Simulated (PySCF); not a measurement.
Computed with B3LYP-D3(BJ)/def2-TZVP (PySCF 2.14.0). Gas-phase values, no solvent. One relaxed conformer stands for a flexible species; it need not be the lowest. B3LYP has the VWN-RPA correlation part, as in Gaussian. Excitations are Tamm–Dancoff values on a coarser integration grid. The basis has no diffuse functions, so Rydberg states are missing or too high.

Reference species (SMILES): `C=O` (neutral, multiplicity 1).

The S1 oscillator strength is 0.000 and the HOMO–LUMO gap is 6.02 eV. The HOMO comes out as -7.61 eV and the T1 excitation (TDA) is 3.36 eV.

After one change: the S1 oscillator strength hardly moves; the HOMO–LUMO gap rises by 0.15 eV; the HOMO increases by 0.44 eV; the T1 excitation (TDA) rises by 0.30 eV.

**Question.** Which change was made? The new species is one of these.
A) `CCC=O` (C–C–C–O torsion 124°)
B) `O=[CH][GeH3]`
C) `N#CCC=O`
D) `O=CO` (O–C–O–H torsion 0°)

**Answer.** A, `CCC=O` (C–C–C–O torsion 124°)
